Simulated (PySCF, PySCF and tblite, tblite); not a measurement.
# C3H7NO: a scan of pseudorotation, part 2 of 4

PySCF and tblite. Atoms count from 0. The steps go on from the part before.

## 9. Shieldings, coordinate held at 36: PBE0/pcSseg-1

What the job is given:

```
{"job": {"kind": "nmr", "xc": "PBE0", "basis": "pcSseg-1", "every": 2, "pop": false}, "charge": 0, "multiplicity": 1}
C     -0.560777     0.881441    -0.138035
C     -1.033592    -0.596593    -0.111873
O      0.139921    -1.355752     0.118530
C      1.240001    -0.471169    -0.040309
N      0.800608     0.836306     0.375530
H     -0.524451     1.247396    -1.167666
H     -1.190139     1.542368     0.453690
H     -1.495781    -0.889344    -1.060881
H     -1.735281    -0.797958     0.703377
H      2.076417    -0.846675     0.549480
H      1.528241    -0.418473    -1.102318
H      0.786767     0.883748     1.390766
```

Log:

```text
coarse grid: 9752 points
cycle   1  E = -248.0708089641  dE =  6.826e-01  |g| = 5.609e-01  |ddm| = 2.930e+00
cycle   2  E = -248.0201748905  dE =  5.063e-02  |g| = 7.856e-01  |ddm| = 9.989e-01
cycle   3  E = -248.1289033053  dE = -1.087e-01  |g| = 7.460e-02  |ddm| = 6.232e-01
cycle   4  E = -248.1297592835  dE = -8.560e-04  |g| = 3.219e-02  |ddm| = 6.928e-02
cycle   5  E = -248.1299611776  dE = -2.019e-04  |g| = 8.100e-03  |ddm| = 2.842e-02
cycle   6  E = -248.1299735789  dE = -1.240e-05  |g| = 1.785e-03  |ddm| = 6.635e-03
cycle   7  E = -248.1299742591  dE = -6.802e-07  |g| = 3.154e-04  |ddm| = 1.467e-03
final grid: 93432 points
cycle   8  E = -248.1694962386  dE = -1.929e-05  |g| = 1.141e-02  |ddm| = 2.058e-02
cycle   9  E = -248.1694699007  dE =  2.634e-05  |g| = 1.670e-02  |ddm| = 1.674e-02
cycle  10  E = -248.1695211607  dE = -5.126e-05  |g| = 1.285e-03  |ddm| = 1.030e-02
cycle  11  E = -248.1695215142  dE = -3.535e-07  |g| = 1.810e-04  |ddm| = 1.140e-03
cycle  12  E = -248.1695215203  dE = -6.110e-09  |g| = 3.581e-05  |ddm| = 1.491e-04
cycle  13  E = -248.1695215204  dE = -1.737e-10  |g| = 2.170e-05  |ddm| = 4.517e-05
converged SCF energy = -248.1695215204

GIAO shielding tensors (ppm)
atom      isotropic    diamagn.    paramagn.     s11        s22        s33       span
  0 C      136.940     247.813    -110.873     98.747    140.969    171.105     72.358
  1 C      119.940     245.492    -125.552     86.715    107.910    165.195     78.480
  2 O      262.637     397.371    -134.734    161.360    260.203    366.350    204.990
  3 C      100.182     243.899    -143.717     53.059    107.873    139.614     86.554
  4 N      199.419     320.487    -121.068    159.899    201.954    236.404     76.504
  5 H       28.716      29.979      -1.262     23.181     27.122     35.846     12.665
  6 H       28.555      29.946      -1.390     24.662     26.393     34.611      9.948
  7 H       28.014      29.407      -1.393     23.748     26.290     34.004     10.256
  8 H       28.056      29.664      -1.608     23.359     26.261     34.548     11.190
  9 H       26.896      28.647      -1.751     22.256     25.709     32.724     10.467
 10 H       27.560      29.243      -1.683     21.683     26.464     34.532     12.849
 11 H       30.361      32.875      -2.514     22.478     27.874     40.731     18.253
```

Wall time 6.2 s (1 thread of AMD EPYC 7B13, shared host); peak memory 0.54 GiB.

This run: HOMO -7.14 eV, LUMO 1.25 eV; dipole 1.29 D.

## 10. Shieldings, coordinate held at 107.8: PBE0/pcSseg-1

What the job is given:

```
{"job": {"kind": "nmr", "xc": "PBE0", "basis": "pcSseg-1", "every": 2, "pop": false}, "charge": 0, "multiplicity": 1}
C     -0.606693     0.883075    -0.181961
C     -1.033448    -0.589800    -0.126652
O      0.149789    -1.277016    -0.470196
C      1.249725    -0.478036    -0.053098
N      0.764542     0.842696     0.311260
H     -0.587942     1.224655    -1.220777
H     -1.228657     1.549039     0.410976
H     -1.805177    -0.859237    -0.846723
H     -1.362456    -0.866066     0.887045
H      1.781274    -0.955220     0.780504
H      1.933129    -0.401872    -0.909931
H      0.762136     0.941268     1.321769
```

Log:

```text
coarse grid: 9752 points
cycle   1  E = -248.0680710967  dE =  6.838e-01  |g| = 5.619e-01  |ddm| = 2.931e+00
cycle   2  E = -248.0156332856  dE =  5.244e-02  |g| = 7.907e-01  |ddm| = 1.043e+00
cycle   3  E = -248.1267975861  dE = -1.112e-01  |g| = 7.251e-02  |ddm| = 6.468e-01
cycle   4  E = -248.1275897814  dE = -7.922e-04  |g| = 3.137e-02  |ddm| = 6.645e-02
cycle   5  E = -248.1277809997  dE = -1.912e-04  |g| = 8.218e-03  |ddm| = 2.810e-02
cycle   6  E = -248.1277938501  dE = -1.285e-05  |g| = 1.694e-03  |ddm| = 6.576e-03
cycle   7  E = -248.1277944628  dE = -6.127e-07  |g| = 3.420e-04  |ddm| = 1.439e-03
final grid: 93432 points
cycle   8  E = -248.1670239628  dE = -1.840e-05  |g| = 1.156e-02  |ddm| = 2.059e-02
cycle   9  E = -248.1669975916  dE =  2.637e-05  |g| = 1.684e-02  |ddm| = 1.690e-02
cycle  10  E = -248.1670493517  dE = -5.176e-05  |g| = 1.264e-03  |ddm| = 1.040e-02
cycle  11  E = -248.1670496960  dE = -3.444e-07  |g| = 1.709e-04  |ddm| = 1.133e-03
cycle  12  E = -248.1670497015  dE = -5.534e-09  |g| = 3.238e-05  |ddm| = 1.406e-04
cycle  13  E = -248.1670497017  dE = -1.344e-10  |g| = 1.958e-05  |ddm| = 3.733e-05
converged SCF energy = -248.1670497017

GIAO shielding tensors (ppm)
atom      isotropic    diamagn.    paramagn.     s11        s22        s33       span
  0 C      136.339     246.944    -110.606    103.881    144.101    161.033     57.152
  1 C      116.894     246.152    -129.258     85.496    110.906    154.279     68.783
  2 O      275.438     396.788    -121.350    173.733    269.311    383.270    209.537
  3 C       99.452     241.600    -142.149     55.126    100.778    142.450     87.324
  4 N      211.793     321.073    -109.280    156.779    228.901    249.700     92.922
  5 H       28.828      29.671      -0.843     23.193     26.966     36.325     13.133
  6 H       28.688      29.820      -1.131     24.825     26.593     34.648      9.823
  7 H       27.696      29.185      -1.489     23.922     26.020     33.147      9.225
  8 H       28.449      30.112      -1.663     23.393     26.631     35.324     11.930
  9 H       26.845      28.882      -2.037     22.297     25.831     32.406     10.110
 10 H       26.718      28.403      -1.686     21.189     25.969     32.996     11.807
 11 H       30.364      33.197      -2.833     21.730     28.410     40.952     19.222
```

It took 6.3 s on 1 thread of AMD EPYC 7B13, shared host; peak memory 0.54 GiB.

This run: HOMO -6.88 eV, LUMO 1.19 eV; dipole 1.83 D.

## 11. Shieldings, coordinate held at 180: PBE0/pcSseg-1

What the job is given:

```
{"job": {"kind": "nmr", "xc": "PBE0", "basis": "pcSseg-1", "every": 2, "pop": false}, "charge": 0, "multiplicity": 1}
C     -0.660309     0.851964    -0.053681
C     -1.006500    -0.637805    -0.242694
O      0.209749    -1.256409    -0.606196
C      1.214262    -0.528977     0.033495
N      0.800601     0.861032    -0.064674
H     -1.019849     1.456296    -0.890978
H     -1.092484     1.243320     0.873328
H     -1.725963    -0.821058    -1.039743
H     -1.385812    -1.069449     0.695463
H      1.328117    -0.867094     1.087273
H      2.154161    -0.694327    -0.500162
H      1.200539     1.433314     0.667304
```

Log:

```text
coarse grid: 9752 points
cycle   1  E = -248.0637726277  dE =  7.011e-01  |g| = 5.590e-01  |ddm| = 2.953e+00
cycle   2  E = -248.0107589009  dE =  5.301e-02  |g| = 7.885e-01  |ddm| = 1.038e+00
cycle   3  E = -248.1224535485  dE = -1.117e-01  |g| = 6.820e-02  |ddm| = 6.458e-01
cycle   4  E = -248.1231318500  dE = -6.783e-04  |g| = 2.923e-02  |ddm| = 5.877e-02
cycle   5  E = -248.1232973441  dE = -1.655e-04  |g| = 8.007e-03  |ddm| = 2.636e-02
cycle   6  E = -248.1233096317  dE = -1.229e-05  |g| = 1.448e-03  |ddm| = 6.159e-03
cycle   7  E = -248.1233100593  dE = -4.276e-07  |g| = 3.876e-04  |ddm| = 1.226e-03
final grid: 93432 points
cycle   8  E = -248.1625778476  dE = -1.936e-05  |g| = 1.117e-02  |ddm| = 2.018e-02
cycle   9  E = -248.1625546301  dE =  2.322e-05  |g| = 1.601e-02  |ddm| = 1.604e-02
cycle  10  E = -248.1626018077  dE = -4.718e-05  |g| = 1.164e-03  |ddm| = 9.635e-03
cycle  11  E = -248.1626020972  dE = -2.895e-07  |g| = 1.659e-04  |ddm| = 1.062e-03
cycle  12  E = -248.1626021025  dE = -5.290e-09  |g| = 2.616e-05  |ddm| = 1.388e-04
cycle  13  E = -248.1626021026  dE = -1.278e-10  |g| = 9.352e-06  |ddm| = 2.970e-05
converged SCF energy = -248.1626021026

GIAO shielding tensors (ppm)
atom      isotropic    diamagn.    paramagn.     s11        s22        s33       span
  0 C      141.092     245.898    -104.805    116.236    135.656    171.385     55.149
  1 C      116.406     245.707    -129.301     75.314    104.453    169.452     94.138
  2 O      270.913     395.018    -124.105    199.206    267.663    345.870    146.665
  3 C      100.700     242.500    -141.801     66.784    101.964    133.351     66.567
  4 N      217.796     320.607    -102.811    145.498    219.007    288.882    143.384
  5 H       28.407      29.128      -0.721     23.290     26.321     35.611     12.321
  6 H       28.726      29.995      -1.269     24.670     26.629     34.880     10.210
  7 H       27.382      28.771      -1.389     23.530     25.643     32.972      9.441
  8 H       27.858      29.404      -1.546     22.886     26.820     33.869     10.983
  9 H       27.090      29.373      -2.283     21.858     26.192     33.219     11.360
 10 H       26.629      28.016      -1.387     22.450     25.064     32.373      9.924
 11 H       31.255      32.421      -1.167     22.178     29.676     41.910     19.732
```

Run time: 6.2 s. Hardware: 1 thread of AMD EPYC 7B13, shared host; peak memory 0.54 GiB.

This run: HOMO -6.41 eV, LUMO 1.25 eV; dipole 2.19 D.

## 12. Shieldings, coordinate held at 252: PBE0/pcSseg-1

What the job is given:

```
{"job": {"kind": "nmr", "xc": "PBE0", "basis": "pcSseg-1", "every": 2, "pop": false}, "charge": 0, "multiplicity": 1}
C     -0.671778     0.796386     0.081386
C     -1.041473    -0.634600    -0.307527
O      0.136418    -1.394160    -0.084646
C      1.214106    -0.510342     0.113596
N      0.738464     0.803712    -0.266819
H     -1.209521     1.546080    -0.498236
H     -0.855982     0.963191     1.154769
H     -1.310216    -0.693529    -1.369225
H     -1.850605    -1.051647     0.296528
H      1.533278    -0.573175     1.174881
H      2.054234    -0.809720    -0.525817
H      1.258430     1.547345     0.182759
```

Log:

```text
coarse grid: 9752 points
cycle   1  E = -248.0648695119  dE =  7.013e-01  |g| = 5.618e-01  |ddm| = 2.943e+00
cycle   2  E = -248.0138421283  dE =  5.103e-02  |g| = 7.857e-01  |ddm| = 1.017e+00
cycle   3  E = -248.1240427931  dE = -1.102e-01  |g| = 6.548e-02  |ddm| = 6.256e-01
cycle   4  E = -248.1246680460  dE = -6.253e-04  |g| = 2.836e-02  |ddm| = 5.653e-02
cycle   5  E = -248.1248248314  dE = -1.568e-04  |g| = 8.020e-03  |ddm| = 2.632e-02
cycle   6  E = -248.1248371791  dE = -1.235e-05  |g| = 1.425e-03  |ddm| = 6.138e-03
cycle   7  E = -248.1248375851  dE = -4.059e-07  |g| = 3.766e-04  |ddm| = 1.147e-03
final grid: 93432 points
cycle   8  E = -248.1638979758  dE = -1.909e-05  |g| = 1.097e-02  |ddm| = 1.991e-02
cycle   9  E = -248.1638755793  dE =  2.240e-05  |g| = 1.572e-02  |ddm| = 1.583e-02
cycle  10  E = -248.1639210027  dE = -4.542e-05  |g| = 1.105e-03  |ddm| = 9.578e-03
cycle  11  E = -248.1639212638  dE = -2.611e-07  |g| = 1.649e-04  |ddm| = 1.001e-03
cycle  12  E = -248.1639212690  dE = -5.183e-09  |g| = 2.334e-05  |ddm| = 1.329e-04
cycle  13  E = -248.1639212691  dE = -9.999e-11  |g| = 7.555e-06  |ddm| = 2.646e-05
converged SCF energy = -248.1639212691

GIAO shielding tensors (ppm)
atom      isotropic    diamagn.    paramagn.     s11        s22        s33       span
  0 C      137.965     247.630    -109.664    116.402    130.386    167.107     50.705
  1 C      116.092     243.836    -127.744     78.779    105.191    164.305     85.526
  2 O      294.038     395.379    -101.341    197.716    289.667    394.731    197.014
  3 C      100.313     241.248    -140.935     70.459     99.209    131.271     60.813
  4 N      209.134     320.461    -111.327    147.859    203.524    276.018    128.159
  5 H       28.496      29.376      -0.881     24.541     26.132     34.814     10.273
  6 H       28.663      30.313      -1.650     23.653     26.759     35.578     11.926
  7 H       27.613      28.943      -1.329     22.646     25.837     34.356     11.710
  8 H       27.585      28.621      -1.036     23.717     26.019     33.018      9.300
  9 H       26.862      29.085      -2.224     21.754     25.821     33.010     11.256
 10 H       26.564      27.993      -1.430     22.502     25.018     32.170      9.669
 11 H       31.035      32.200      -1.165     22.632     28.803     41.670     19.038
```

Wall time 6.3 s (1 thread of AMD EPYC 7B13, shared host); peak memory 0.54 GiB.

In short: HOMO -6.53 eV, LUMO 1.31 eV; dipole 2.08 D.

## 13. Shieldings, coordinate held at 324.2: PBE0/pcSseg-1

What the job is given:

```
{"job": {"kind": "nmr", "xc": "PBE0", "basis": "pcSseg-1", "every": 2, "pop": false}, "charge": 0, "multiplicity": 1}
C     -0.693884     0.840202     0.004508
C     -0.992492    -0.647834    -0.226866
O      0.102154    -1.307831     0.367167
C      1.216209    -0.507852     0.054109
N      0.769396     0.879718    -0.008892
H     -1.089963     1.467287    -0.797197
H     -1.112523     1.175717     0.959235
H     -1.029592    -0.867720    -1.302757
H     -1.905051    -0.994250     0.256050
H      1.993408    -0.681897     0.801958
H      1.605335    -0.783806    -0.942877
H      1.122752     1.414976     0.774538
```

Log:

```text
coarse grid: 9752 points
cycle   1  E = -248.0687982409  dE =  6.894e-01  |g| = 5.513e-01  |ddm| = 2.946e+00
cycle   2  E = -248.0214988242  dE =  4.730e-02  |g| = 7.658e-01  |ddm| = 9.691e-01
cycle   3  E = -248.1252014698  dE = -1.037e-01  |g| = 7.291e-02  |ddm| = 6.022e-01
cycle   4  E = -248.1259950766  dE = -7.936e-04  |g| = 3.190e-02  |ddm| = 6.798e-02
cycle   5  E = -248.1261937435  dE = -1.987e-04  |g| = 7.709e-03  |ddm| = 2.766e-02
cycle   6  E = -248.1262049840  dE = -1.124e-05  |g| = 1.503e-03  |ddm| = 5.880e-03
cycle   7  E = -248.1262054515  dE = -4.675e-07  |g| = 3.500e-04  |ddm| = 1.222e-03
final grid: 93432 points
cycle   8  E = -248.1656441586  dE = -2.016e-05  |g| = 1.097e-02  |ddm| = 1.998e-02
cycle   9  E = -248.1656210363  dE =  2.312e-05  |g| = 1.585e-02  |ddm| = 1.586e-02
cycle  10  E = -248.1656672816  dE = -4.625e-05  |g| = 1.251e-03  |ddm| = 9.716e-03
cycle  11  E = -248.1656676138  dE = -3.322e-07  |g| = 1.778e-04  |ddm| = 1.124e-03
cycle  12  E = -248.1656676198  dE = -5.959e-09  |g| = 3.045e-05  |ddm| = 1.461e-04
cycle  13  E = -248.1656676199  dE = -1.516e-10  |g| = 1.507e-05  |ddm| = 3.685e-05
converged SCF energy = -248.1656676199

GIAO shielding tensors (ppm)
atom      isotropic    diamagn.    paramagn.     s11        s22        s33       span
  0 C      137.947     245.779    -107.832    109.525    138.184    166.133     56.608
  1 C      116.823     246.614    -129.790     77.276    105.910    167.285     90.009
  2 O      257.599     396.265    -138.666    184.481    251.938    336.377    151.896
  3 C      100.391     241.907    -141.516     60.499    102.442    138.230     77.731
  4 N      217.995     320.966    -102.971    143.615    232.865    277.504    133.889
  5 H       28.534      29.173      -0.639     23.913     26.490     35.200     11.287
  6 H       28.664      30.123      -1.459     23.713     26.729     35.549     11.837
  7 H       28.035      29.651      -1.616     22.787     26.646     34.672     11.885
  8 H       27.501      29.060      -1.559     23.780     25.723     32.998      9.218
  9 H       26.818      28.737      -1.919     22.804     25.569     32.082      9.277
 10 H       27.109      28.663      -1.554     21.126     26.481     33.720     12.593
 11 H       30.571      32.747      -2.176     21.132     29.170     41.410     20.278
```

Wall time 6.2 s (1 thread of AMD EPYC 7B13, shared host); peak memory 0.54 GiB.

Key values: HOMO -6.60 eV, LUMO 1.27 eV; dipole 1.22 D.

## 14. Couplings, coordinate held at 0.2: B3LYP/6-31G*+pcJ-1

What the job is given:

```
{"job": {"kind": "j", "xc": "B3LYP", "basis": {"default": "6-31G*", "H": "pcJ-1"}, "nuclei": ["H"], "every": 2, "pop": false}, "charge": 0, "multiplicity": 1}
C     -0.650902     0.855262    -0.077495
C     -0.979827    -0.659716    -0.154749
O      0.166646    -1.304051     0.353316
C      1.236014    -0.454126    -0.004081
N      0.784118     0.905721     0.208194
H     -0.841893     1.339339    -1.038947
H     -1.228029     1.364882     0.693477
H     -1.157735    -0.963205    -1.194630
H     -1.832865    -0.948943     0.459057
H      2.109900    -0.709030     0.594984
H      1.470432    -0.575414    -1.075233
H      0.931965     1.164138     1.178678
```

Log:

```text
coarse grid: 9752 points
cycle   1  E = -248.4504705522  dE =  6.634e-01  |g| = 6.115e-01  |ddm| = 2.934e+00
cycle   2  E = -248.3666769354  dE =  8.379e-02  |g| = 9.107e-01  |ddm| = 1.279e+00
cycle   3  E = -248.5238627366  dE = -1.572e-01  |g| = 8.986e-02  |ddm| = 8.192e-01
cycle   4  E = -248.5252190379  dE = -1.356e-03  |g| = 4.070e-02  |ddm| = 1.013e-01
cycle   5  E = -248.5255640558  dE = -3.450e-04  |g| = 8.869e-03  |ddm| = 3.864e-02
cycle   6  E = -248.5255791065  dE = -1.505e-05  |g| = 2.620e-03  |ddm| = 8.344e-03
cycle   7  E = -248.5255806602  dE = -1.554e-06  |g| = 2.742e-04  |ddm| = 2.235e-03
final grid: 93432 points
cycle   8  E = -248.4856207297  dE = -2.785e-05  |g| = 6.474e-03  |ddm| = 2.075e-02
cycle   9  E = -248.4856147158  dE =  6.014e-06  |g| = 8.394e-03  |ddm| = 1.172e-02
cycle  10  E = -248.4856308204  dE = -1.610e-05  |g| = 9.572e-04  |ddm| = 6.618e-03
cycle  11  E = -248.4856309889  dE = -1.685e-07  |g| = 2.446e-04  |ddm| = 9.481e-04
cycle  12  E = -248.4856310002  dE = -1.138e-08  |g| = 3.145e-05  |ddm| = 2.116e-04
cycle  13  E = -248.4856310004  dE = -1.789e-10  |g| = 1.415e-05  |ddm| = 3.800e-05
converged SCF energy = -248.4856310004

Indirect spin-spin couplings (Hz)
  i      j    bonds     total        FC       PSO       DSO        SD
  5 H    6 H    2    -10.927   -10.503     1.855    -2.279         -
  5 H    7 H    3     10.203     9.931    -0.320     0.593         -
  5 H    8 H    3      3.176     3.788     1.266    -1.878         -
  5 H    9 H    4     -1.458    -0.723     1.498    -2.233         -
  5 H   11 H    3      8.436     9.411     2.078    -3.053         -
  6 H    7 H    3      7.023     7.790     1.489    -2.256         -
  6 H    8 H    3      9.537     9.363    -0.144     0.318         -
  6 H    9 H    4     -0.235     0.377     1.300    -1.913         -
  6 H   10 H    4     -1.259    -0.530     1.556    -2.285         -
  6 H   11 H    3     12.500    12.223    -0.243     0.520         -
  7 H    8 H    2     -8.351    -7.901     1.791    -2.241         -
  7 H    9 H    4     -1.522    -0.768     1.485    -2.239         -
  7 H   10 H    4      0.395     0.171    -0.552     0.776         -
  7 H   11 H    4     -1.122    -0.341     1.782    -2.563         -
  8 H    9 H    4     -0.493     0.213     1.511    -2.217         -
  8 H   10 H    4     -1.438    -0.678     1.549    -2.309         -
  8 H   11 H    4     -0.630    -0.155     0.825    -1.299         -
  9 H   10 H    2     -7.681    -7.253     1.703    -2.132         -
  9 H   11 H    3      7.913     7.845    -0.055     0.124         -
 10 H   11 H    3     13.435    14.606     2.280    -3.451         -
```

Run time: 6.9 s. Hardware: 1 thread of AMD EPYC 7B13, shared host; peak memory 0.67 GiB.

In short: HOMO -6.46 eV, LUMO 1.09 eV; dipole 1.05 D.

## 15. Couplings, coordinate held at 71.8: B3LYP/6-31G*+pcJ-1

What the job is given:

```
{"job": {"kind": "j", "xc": "B3LYP", "basis": {"default": "6-31G*", "H": "pcJ-1"}, "nuclei": ["H"], "every": 2, "pop": false}, "charge": 0, "multiplicity": 1}
C     -0.568870     0.875174    -0.179470
C     -1.043307    -0.587423    -0.104188
O      0.146809    -1.347649    -0.200367
C      1.255633    -0.456921    -0.054095
N      0.765630     0.820404     0.397676
H     -0.475756     1.189002    -1.222386
H     -1.212243     1.570364     0.354620
H     -1.712995    -0.866629    -0.920388
H     -1.536874    -0.796645     0.855283
H      1.982317    -0.891584     0.636360
H      1.727512    -0.329533    -1.040380
H      0.695738     0.826304     1.411755
```

Log:

```text
coarse grid: 9752 points
cycle   1  E = -248.4480570091  dE =  6.631e-01  |g| = 6.227e-01  |ddm| = 2.929e+00
cycle   2  E = -248.3607587088  dE =  8.730e-02  |g| = 9.290e-01  |ddm| = 1.315e+00
cycle   3  E = -248.5243832427  dE = -1.636e-01  |g| = 8.636e-02  |ddm| = 8.370e-01
cycle   4  E = -248.5256242179  dE = -1.241e-03  |g| = 4.018e-02  |ddm| = 9.839e-02
cycle   5  E = -248.5259609547  dE = -3.367e-04  |g| = 9.092e-03  |ddm| = 3.889e-02
cycle   6  E = -248.5259768709  dE = -1.592e-05  |g| = 2.627e-03  |ddm| = 8.650e-03
cycle   7  E = -248.5259784446  dE = -1.574e-06  |g| = 2.491e-04  |ddm| = 2.238e-03
final grid: 93432 points
cycle   8  E = -248.4864780447  dE = -2.719e-05  |g| = 6.564e-03  |ddm| = 1.948e-02
cycle   9  E = -248.4864714772  dE =  6.567e-06  |g| = 8.659e-03  |ddm| = 1.228e-02
cycle  10  E = -248.4864883817  dE = -1.690e-05  |g| = 1.023e-03  |ddm| = 6.924e-03
cycle  11  E = -248.4864885788  dE = -1.971e-07  |g| = 2.534e-04  |ddm| = 1.024e-03
cycle  12  E = -248.4864885913  dE = -1.245e-08  |g| = 2.815e-05  |ddm| = 2.218e-04
cycle  13  E = -248.4864885914  dE = -1.561e-10  |g| = 8.074e-06  |ddm| = 2.922e-05
converged SCF energy = -248.4864885914

Indirect spin-spin couplings (Hz)
  i      j    bonds     total        FC       PSO       DSO        SD
  5 H    6 H    2    -12.406   -11.951     1.849    -2.304         -
  5 H    7 H    3      7.363     7.236    -0.064     0.191         -
  5 H    8 H    3     10.361    11.268     1.746    -2.654         -
  5 H    9 H    4     -1.266    -0.518     1.475    -2.223         -
  5 H   11 H    3     14.091    15.212     2.413    -3.534         -
  6 H    7 H    3      0.207     0.645     0.951    -1.389         -
  6 H    8 H    3      5.702     5.602     0.005     0.095         -
  6 H   10 H    4     -1.190    -0.487     1.436    -2.139         -
  6 H   11 H    3      6.519     6.421     0.106    -0.008         -
  7 H    8 H    2     -7.120    -6.685     1.772    -2.208         -
  7 H    9 H    4     -1.029    -0.261     1.644    -2.413         -
  7 H   10 H    4     -0.667    -0.259     0.789    -1.198         -
  7 H   11 H    4     -1.143    -0.381     1.543    -2.306         -
  8 H    9 H    4     -0.903    -0.462     0.837    -1.278         -
  8 H   10 H    4      0.151     0.921     1.693    -2.464         -
  9 H   10 H    2     -7.202    -6.788     1.699    -2.113         -
  9 H   11 H    3      8.677     8.613    -0.089     0.153         -
 10 H   11 H    3     13.334    14.523     2.279    -3.467         -
```

Wall time 6.9 s (1 thread of AMD EPYC 7B13, shared host); peak memory 0.67 GiB.

In short: HOMO -6.65 eV, LUMO 1.06 eV; dipole 1.46 D.

(Part 2 of 4 ends here.)
